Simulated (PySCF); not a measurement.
# B3LYP/def2-SVP run of C2H4NS− (SMILES [H]/N=C\C[S-])

Aim: the vertical singlet–triplet gap of C2H4NS− at B3LYP/def2-SVP, from 2 runs. The job is set up through a Python script.

The calculation is run with PySCF 2.14.0.

**1. The molecule**

C2H4NS− has 8 atoms, charge -1, and is taken as a singlet. As SMILES, `[H]/N=C\C[S-]`. Geometry: relaxed at GFN2-xTB. This is one conformer, not always the lowest.

Bond lengths: N1–C2 1.277 Å, C2–C3 1.472 Å, C3–S4 1.819 Å, N1–H5 1.025 Å, C2–H6 1.087 Å, C3–H7 1.096 Å, C3–H8 1.097 Å. Angles: N1–C2–C3 129.0°, C2–C3–S4 96.8°, N1–C2–H6 115.7°, C3–C2–H6 115.0°, C2–N1–H5 111.9°, C2–C3–H7 114.3°, C2–C3–H8 113.5°, S4–C3–H7 110.4°, S4–C3–H8 110.8°, H7–C3–H8 110.2°.

**2. The energy at B3LYP/def2-SVP**

Input file input.py:

```python
# N=CC[S-]
from pyscf import gto, dft

mol = gto.M(
    atom='''
N       -0.126350       1.637600      -0.346900
C       -0.042310       0.600290       0.393890
C        0.256120      -0.789980       0.012520
S       -1.450650      -1.411140       0.104050
H        0.109680       1.431140      -1.322410
H       -0.296530       0.745830       1.441130
H        0.896890      -1.325360       0.722690
H        0.653160      -0.888380      -1.004960
''',
    basis='def2-svp',
    spin=0,
    max_memory=1860,
    charge=-1,
    verbose=3,
)

ks = dft.RKS(mol)
ks.xc = 'b3lyp'
ks.conv_tol = 1e-10
ks.grids.level = 3
ks.kernel()
if not ks.converged:
    ks = ks.newton().run(ks.mo_coeff, ks.mo_occ)

etot = ks.e_tot
print(f'total energy: {etot:.8f} hartree')
```

Run with:

```console
$ OMP_NUM_THREADS=1 python input.py
```

Standard output:

```text
converged SCF energy = -531.342925486631
total energy: -531.34292549 hartree
```

It took 7.8 s on 1 thread of Intel Xeon Platinum 8259CL at 2.50GHz (Skylake/Cascade Lake), shared host; peak memory 0.37 GiB.

**3. The triplet at the same level**

Input file input.xyz:

```xyz
8

N     -0.126350     1.637600    -0.346900
C     -0.042310     0.600290     0.393890
C      0.256120    -0.789980     0.012520
S     -1.450650    -1.411140     0.104050
H      0.109680     1.431140    -1.322410
H     -0.296530     0.745830     1.441130
H      0.896890    -1.325360     0.722690
H      0.653160    -0.888380    -1.004960
```

Input file job.py:

```python
from pyscf import gto, dft

mol = gto.M(
    atom='input.xyz',
    basis='def2-svp',
    charge=-1,
    max_memory=1860,
    spin=2,
    verbose=3,
)

ks = dft.UKS(mol)
ks.xc = 'b3lyp'
ks.conv_tol = 1e-10
ks.grids.level = 3
ks.kernel()
if not ks.converged:
    ks = ks.newton().run(ks.mo_coeff, ks.mo_occ)

e_final = ks.e_tot
print('E = %.10f Eh' % e_final)
```

Run with:

```console
$ OMP_NUM_THREADS=1 python job.py
```

Standard output:

```text
WARN: HOMO -0.0795321093854069 >= LUMO -0.26208611459546

WARN: HOMO 0.236580032063237 >= LUMO 0.168998168589407

WARN: HOMO 0.173087287630307 >= LUMO 0.0999363177182198

WARN: HOMO 0.159364154168197 >= LUMO 0.0541815697142312

WARN: HOMO 0.161837316721889 >= LUMO 0.0698133263386547

WARN: HOMO 0.15624902040958 >= LUMO 0.0740309551394573

WARN: HOMO 0.154886014469899 >= LUMO 0.0741917619210528

WARN: HOMO 0.153207848227717 >= LUMO 0.0754883639308441

WARN: HOMO 0.152798092076119 >= LUMO 0.0754701520656309

WARN: HOMO 0.152558651968926 >= LUMO 0.075611155606186

WARN: HOMO 0.152347982452716 >= LUMO 0.0755642153453646

WARN: HOMO 0.152307787025954 >= LUMO 0.0754995158704856

WARN: HOMO 0.152361952566392 >= LUMO 0.0754401505475366

WARN: HOMO 0.152290640272826 >= LUMO 0.0754857902079058

WARN: HOMO 0.152342715384947 >= LUMO 0.0754611462813113

WARN: HOMO 0.15233922790928 >= LUMO 0.0754691946051942

WARN: HOMO 0.152341988801116 >= LUMO 0.0754726160895638

WARN: HOMO 0.152342850376125 >= LUMO 0.0754730388575258

WARN: HOMO 0.152343207532421 >= LUMO 0.0754729029705117

WARN: HOMO 0.152343659952943 >= LUMO 0.0754732052141516

converged SCF energy = -531.214015028772  <S^2> = 2.0061492  2S+1 = 3.0040967
E = -531.2140150288 Eh
```

Run time: 17 s. Hardware: 1 thread of Intel Xeon Platinum 8259CL at 2.50GHz (Skylake/Cascade Lake), shared host; peak memory 0.39 GiB.

**4. What came out**

At B3LYP/def2-SVP:

| quantity | value |
| --- | --- |
| singlet: total energy | -531.34293 Eh |
| singlet: HOMO energy | 0.96 eV |
| singlet: LUMO energy | 5.62 eV |
| singlet: HOMO–LUMO gap (to an unbound level, set by the basis) | 4.66 eV |
| triplet: total energy | -531.21402 Eh |
| triplet: HOMO energy (highest over α and β) | 4.15 eV |
| triplet: ⟨S²⟩ | 2.006 |
| vertical energy of the triplet above the singlet | 3.508 eV |

At this shape the triplet lies 3.51 eV (338 kJ/mol) above the singlet. For an anion a state so high probably lies above electron detachment. The HOMO (singlet) lies at positive energy, 0.96 eV; only total energies tell whether the electron is bound. Mulliken charges (triplet) run from -0.38 on S4 to +0.06 on C3. The HOMO (triplet) lies at positive energy, 4.15 eV; only total energies tell whether the electron is bound.
